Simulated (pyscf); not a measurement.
F–Ti(F)(F)–F + HO–SiH₃ → HF + F–Ti(F)(F)–O–SiH₃, a four-centre exchange (singlet surface; F–Ti, H–O broken, F–H, O–Ti formed). Single points on ωB97X-D3(BJ)/def2-SVP structures (PySCF, gas phase). Energies in kcal/mol from the separated reactants.

Small-basis levels: PySCF, no dispersion term, spherical d functions. Cost: rough CPU time at the saddle relative to B3LYP/6-31G*+LANL2DZ, from one job on a shared machine.

| level | barrier | reaction energy | cost |
|---|---|---|---|
| HF/3-21G | -24.5 | -7.5 | 0.08 |
| HF/6-31G*+LANL2DZ | 12.3 | +6.9 | 0.1 |
| B3LYP/STO-3G | -33.1 | +19.5 | 0.5 |
| B3LYP/3-21G | -29.0 | +5.3 | 0.7 |
| B3LYP/6-311+G**+LANL2DZ | 4.3 | -3.6 | 1 |
| PBE/def2-SVP | -1.1 | +8.2 | 2 |
| B3LYP/def2-SVP | 1.6 | +6.0 | 1 |
| ωB97M-D3(BJ)/def2-TZVP | 6.5 | +4.1 | – |

Against the last row the barrier runs from -39.5 (B3LYP/STO-3G) to +5.9 kcal/mol (HF/6-31G*+LANL2DZ). At HF/3-21G, B3LYP/STO-3G, B3LYP/3-21G, PBE/def2-SVP, B3LYP/def2-SVP this geometry lies under one side, so the entry may be no barrier of that level: it is a single point on another level's saddle. ωB97M-D3(BJ)/def2-TZVP has limits of its own. On the reactant side the descent ends in an adduct with a O–Ti contact (not fully relaxed), 14.5 kcal/mol under the separated species and 18.2 kcal/mol under the saddle at ωB97X-D3(BJ)/def2-TZVP. On the product side the descent ends in an adduct with a F–Ti contact, 5.0 kcal/mol under the separated species and 6.1 kcal/mol under the saddle at ωB97X-D3(BJ)/def2-TZVP. What is counted as formed (O–Ti) is already present as a longer contact in the reactant adduct; forming that adduct is a step of its own. What is counted as broken (F–Ti) persists as a longer contact in the product adduct; parting that adduct is a step of its own. At ωB97X-D3(BJ)/def2-TZVP the barrier from the zero used here is 3.7 kcal/mol. One saddle was located; it need not be the lowest between these sides.
